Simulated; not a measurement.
**B2FH3: single point in a Gaussian basis in Python**

Aim: a single point in a Gaussian basis, for B2FH3, run from a script. SMILES: BBF.

All numbers are computed with an electronic-structure code, driven from Python. Level of theory: PBE0/def2-SVP.

## 1. The system

Bond lengths: B1–B2 1.608 Å, B2–F3 1.433 Å, B1–H4 1.152 Å, B1–H5 1.235 Å, B2–H6 1.165 Å. Angles: B1–B2–F3 120.4°, B1–B2–H6 118.9°, F3–B2–H6 120.7°, B2–B1–H4 123.1°, B2–B1–H5 120.3°, H4–B1–H5 116.6°.

No structure file is read: the coordinates are typed or built in the script.

## 2. Script

Contents of energy_b2fh3.py:

```python
"""Single point of B2FH3 in a Gaussian basis."""

import json
import logging
import sys

import dft as az

logging.basicConfig(stream=sys.stdout, format="%(name)s: %(message)s")
log = logging.getLogger("dft_job")
log.setLevel(logging.INFO)

geometry = (
    az.Crystal.molecule()
    .atom("B", [-0.4068, 0.1454, -0.688])
    .atom("B", [0.4196, -0.2636, 0.6288])
    .atom("F", [0.6652, 0.7, 1.66])
    .atom("H", [-0.6054, -0.5839, -1.5569])
    .atom("H", [-0.8557, 1.2895, -0.8126])
    .atom("H", [0.8252, -1.3515, 0.7226])
)

calculation = (
    geometry.calculation()
    .basis(gaussian="def2-SVP")  # atom-centred Gaussian functions
    .functional("pbe0")
)
trace = []
out = calculation.session().plan().execute(on_event=trace.append)
data = out.report
for event in trace:
    if event["event"] == "mean_field_evaluation" and event["data"]["evaluation"] <= 25:
        log.info("pass {evaluation:3d}  E = {energy_ev:.6f} eV  gradient {gradient_ev:.1e}".format(**event["data"]))

for key in ("converged", "free_energy_ev", "reference_energy_ev", "n_frozen", "n_occupied", "n_virtual"):
    log.info(f"{key:22s} {data[key]}")
with open("b2fh3.json", "w") as handle:
    json.dump({k: data[k] for k in ("free_energy_ev", "reference_energy_ev", "n_occupied", "n_virtual")}, handle, indent=1)
```

## 3. Launch

The run is started by

```bash
python energy_b2fh3.py
```

Output:

```text
dft_job: pass   1  E = -4108.376306 eV  gradient 2.2e+01
dft_job: pass   2  E = -4108.161852 eV  gradient 2.8e+01
dft_job: pass   3  E = -4109.347603 eV  gradient 5.0e+00
dft_job: pass   4  E = -4109.404336 eV  gradient 5.8e-01
dft_job: pass   5  E = -4109.405118 eV  gradient 7.4e-02
dft_job: pass   6  E = -4109.403772 eV  gradient 1.0e-01
dft_job: pass   7  E = -4109.403792 eV  gradient 1.4e-02
dft_job: pass   8  E = -4109.403792 eV  gradient 3.1e-03
dft_job: pass   9  E = -4109.403792 eV  gradient 4.3e-04
dft_job: pass  10  E = -4109.403792 eV  gradient 5.1e-05
dft_job: pass  11  E = -4109.403792 eV  gradient 5.2e-05
dft_job: converged              True
dft_job: free_energy_ev         -4109.403814132806
dft_job: reference_energy_ev    -4109.403814132806
dft_job: n_frozen               0
dft_job: n_occupied             [11, 11]
dft_job: n_virtual              [46, 46]
```

Wall time 0.9 s (1 thread of Arm Neoverse V2, shared host); peak memory 0.15 GiB.

It wrote b2fh3.json:

```json
{
 "free_energy_ev": -4109.403814132806,
 "reference_energy_ev": -4109.403814132806,
 "n_occupied": [
  11,
  11
 ],
 "n_virtual": [
  46,
  46
 ]
}
```

## 4. The run's own record

From the engine's report, whether the script printed it or not:

```csv
item,value
SCF cycles in all,11
orbitals,57
total energy (eV),-4109.40381
```

## 5. The command-line twin

The engine's input of that run, saved to a file, gives the whole log.

Contents of input.yaml:

```yaml
crystal:
  periodic: [false, false, false]
  atoms:
    - { symbol: B, position_ang: [-0.4068, 0.1454, -0.688] }
    - { symbol: B, position_ang: [0.4196, -0.2636, 0.6288] }
    - { symbol: F, position_ang: [0.6652, 0.7, 1.66] }
    - { symbol: H, position_ang: [-0.6054, -0.5839, -1.5569] }
    - { symbol: H, position_ang: [-0.8557, 1.2895, -0.8126] }
    - { symbol: H, position_ang: [0.8252, -1.3515, 0.7226] }
basis:
  gaussian: { orbitals: def2-SVP }
hamiltonian:
  xc: pbe0
```

The run is started by

```bash
dft run input.yaml --threads 1 --pin off --max-ram 4096MiB --backend cpu --events-out ev --progress --plain --runs-dir out
```

Output:

```text
Warning: RAYON_NUM_THREADS=1 ignored (pool sized by the plan → 1); use --threads N
Engine: dft, aarch64-unknown-linux-gnu
Functional definition: PBE0
  parameter a = 0.25
  parameter kappa = 0.804
  parameter beta = 0.06672455060314922
  exchange = (1 - a)*pbe_x(kappa = kappa, mu = beta*pi^2/3) + a*exact_x
  correlation = pbe_c(beta = beta)
630 factors; their error is unknown
mean field evaluation 1: about -4108.3763 eV, gradient 2.2e1 eV
mean field evaluation 2: about -4108.1619 eV, gradient 2.8e1 eV
mean field evaluation 4: about -4109.4043 eV, gradient 5.8e-1 eV
mean field evaluation 8: about -4109.4038 eV, gradient 3.1e-3 eV
mean field -4109.40379192 eV, -151.0178038993 hartree, gradient 5.2e-5 eV, S^2 0.000000; 0 other end points of the search recorded, 0 dependent functions left out
reference -4109.40381413 eV, -151.0178047154 hartree; 11, 11 occupied and 46, 46 virtual orbitals, 630 factors
Total energy: -4109.40381413 eV, -151.0178047154 hartree
```

Wall time 0.58 s (1 thread of Arm Neoverse V2, shared host); peak memory 0.09 GiB.

Script and command line differ by 0.000 meV in the energy.

## 6. What came out

```
    quantity          value
total energy  -4109.4038 eV
```

The run converged in 11 cycles with 57 orbitals. What to keep in mind:
- The geometry is a force-field or estimated start, not a minimum of this method, and the basis set is short of its limit.
- Early passes use coarser integrals and grids, so their energies can't be compared with the last.
